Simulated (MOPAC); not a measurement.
**C4H8O2 (1,3-dioxane): PM7**

What is the adiabatic ionisation energy of C4H8O2 (1,3-dioxane) at PM7? 

Program for the calculation: MOPAC 23.2.5.

1 further run of the same task is left out (set aside as unsound or not needed).

**1. The structure to begin with**

The species is C4H8O2 (14 atoms), meant as a singlet with charge 0. As SMILES, `C1COCOC1`. All atoms were displaced at random from a relaxed shape. The six-membered ring is boat-like, not the chair, which as a rule lies lower. The run starts from this shape.

Bond lengths: C1–C2 1.537 Å, C2–O3 1.427 Å, O3–C4 1.397 Å, C4–O5 1.397 Å, C1–C6 1.537 Å, O5–C6 1.432 Å, C1–H7 1.058 Å, C1–H8 1.111 Å, C2–H9 1.114 Å, C2–H10 1.096 Å, C4–H11 1.090 Å, C4–H12 1.097 Å, C6–H13 1.095 Å, C6–H14 1.104 Å. Some angles: C1–C2–O3 109.9°, C2–C1–C6 107.0°, C2–O3–C4 111.4°, O3–C4–O5 112.8°, C4–O5–C6 111.5°, C1–C6–O5 108.8°, C1–C2–H9 112.3°, C1–C2–H10 109.8°, O3–C2–H9 105.4°, O3–C2–H10 110.9°.

**2. A structure relaxation at PM7**

Input file c4h8o2.mop:

```
MULLIK DISP GNORM=0.05 PRECISE SINGLET CYCLES=300 EF PM7 AUX(PRECISION=6) T=10M THREADS=1
1,3-dioxane, PM7

C      0.051736 1     1.237186 1     0.333159 1
C     -0.651443 1     0.642410 1    -0.897038 1
O      0.040115 1    -0.525784 1    -1.335555 1
C     -0.068226 1    -1.561211 1    -0.404644 1
O     -0.108805 1    -1.100953 1     0.913730 1
C      0.701834 1     0.067017 1     1.088397 1
H     -0.635374 1     1.778963 1     0.928076 1
H      0.853666 1     1.940835 1     0.022382 1
H     -0.639915 1     1.338132 1    -1.767495 1
H     -1.694501 1     0.411206 1    -0.652314 1
H     -0.992361 1    -2.123635 1    -0.535348 1
H      0.804436 1    -2.198280 1    -0.592106 1
H      0.722229 1     0.241511 1     2.169646 1
H      1.725296 1    -0.129150 1     0.723410 1
```

Run with:

```
$ mopac c4h8o2.mop
```

c4h8o2.out, cut to the lines that bear on the results:

```text
MOPAC v23.2.5
PM7 CALCULATION RESULTS
[...]
 *  GNORM      - EXIT WHEN GRADIENT NORM DROPS BELOW 0.050
[...]
           Empirical Formula: C4 H8 O2  =    14 atoms
      MOLECULAR POINT GROUP   :   C2
[...]
 CYCLE:     1 TIME:   0.016 TIME LEFT: 10.00M  GRAD.:    58.238 HEAT: -83.00628
[...]
 CYCLE:    33 TIME:   0.008 TIME LEFT: 10.00M  GRAD.:     0.038 HEAT: -85.04269
[...]
     SCF FIELD WAS ACHIEVED
[...]
                              SUM =        -85.04269 KCAL/MOL = FINAL HEAT OF FORMATION
          TOTAL ENERGY            =      -1189.73063 EV
          ELECTRONIC ENERGY       =      -4736.51504 EV
          CORE-CORE REPULSION     =       3546.78441 EV
          COSMO AREA              =        120.30 SQUARE ANGSTROMS
          COSMO VOLUME            =        109.63 CUBIC ANGSTROMS
          GRADIENT NORM           =          0.03752          =       0.01003 PER ATOM
          IONIZATION POTENTIAL    =          9.955970 EV
          HOMO LUMO ENERGIES (EV) =         -9.956  2.036
          NO. OF FILLED LEVELS    =         18
          MOLECULAR WEIGHT        =         88.1060         POINT GROUP:  C2
[...]
                             CARTESIAN COORDINATES
   1    C        0.066649178     1.228161947     0.320270775
   2    C       -0.653228758     0.658332613    -0.910043222
   3    O       -0.015039219    -0.525348747    -1.350618997
   4    C       -0.068577577    -1.569865483    -0.407819346
   5    O       -0.054223404    -1.116154006     0.924979279
   6    C        0.698000463     0.069003209     1.104169356
   7    H       -0.646591618     1.787444430     0.950856794
   8    H        0.845653957     1.950919971     0.020329200
   9    H       -0.567883913     1.315890309    -1.793703695
  10    H       -1.716776679     0.446388965    -0.701970500
  11    H       -1.021810210    -2.119835651    -0.492860974
  12    H        0.831989417    -2.170806803    -0.622655153
  13    H        0.646231090     0.218643907     2.197547699
[...]
              NET ATOMIC CHARGES AND DIPOLE CONTRIBUTIONS
  ATOM NO.   TYPE          CHARGE      No. of ELECS.   s-Pop       p-Pop
    1          C          -0.364120        4.3641     1.07039     3.29373
    2          C          -0.003970        4.0040     1.08481     2.91916
    3          O          -0.440672        6.4407     1.87461     4.56606
    4          C           0.185901        3.8141     1.11445     2.69965
    5          O          -0.440441        6.4404     1.87459     4.56585
    6          C          -0.004162        4.0042     1.08484     2.91932
    7          H           0.149013        0.8510     0.85099
    8          H           0.149076        0.8509     0.85092
    9          H           0.138223        0.8618     0.86178
   10          H           0.123321        0.8767     0.87668
   11          H           0.123240        0.8768     0.87676
   12          H           0.123129        0.8769     0.87687
[...]
 DIPOLE           X         Y         Z       TOTAL
 POINT-CHG.     0.065     1.265     0.334     1.310
 HYBRID        -0.001    -0.030    -0.008     0.031
 SUM            0.063     1.235     0.326     1.279
[...]
 * JOB ENDED NORMALLY *
[...]
```

Run time: 0.22 s. Hardware: 1 thread of AMD EPYC 7R43 (Zen 3), shared host.

Step by step:

| step | energy from the first frame kept (eV) | largest force (eV/Å) |
| --- | --- | --- |
| 0 | 0.0000 | 1.4448 |
| 2 | -0.0351 | 1.3554 |
| 4 | -0.0698 | 0.2605 |
| 6 | -0.0749 | 0.3376 |
| 8 | -0.0783 | 0.2682 |
| 10 | -0.0819 | 0.1458 |
| 12 | -0.0836 | 0.1731 |
| 14 | -0.0866 | 0.0764 |
| 16 | -0.0880 | 0.0473 |
| 18 | -0.0882 | 0.0297 |
| 20 | -0.0883 | 0.0060 |
| 22 | -0.0883 | 0.0029 |
| 24 | -0.0883 | 0.0015 |
| 26 | -0.0883 | 0.0010 |
| 28 | -0.0883 | 0.0010 |
| 30 | -0.0883 | 0.0009 |
| 32 | -0.0883 | 0.0007 |

After the run. Bond lengths: C1–C2 1.535 Å, C2–O3 1.415 Å, O3–C4 1.408 Å, C4–O5 1.408 Å, C1–C6 1.535 Å, O5–C6 1.415 Å, C1–H7 1.104 Å, C1–H8 1.104 Å, C2–H9 1.105 Å, C2–H10 1.104 Å, C4–H11 1.104 Å, C4–H12 1.104 Å, C6–H13 1.105 Å, C6–H14 1.104 Å. Some angles: C1–C2–O3 110.4°, C2–C1–C6 108.8°, C2–O3–C4 113.3°, O3–C4–O5 113.2°, C4–O5–C6 113.3°, C1–C6–O5 110.4°, C1–C2–H9 112.6°, C1–C2–H10 111.8°, O3–C2–H9 102.4°, O3–C2–H10 109.4°.

(Part 1 of 2 ends here.)
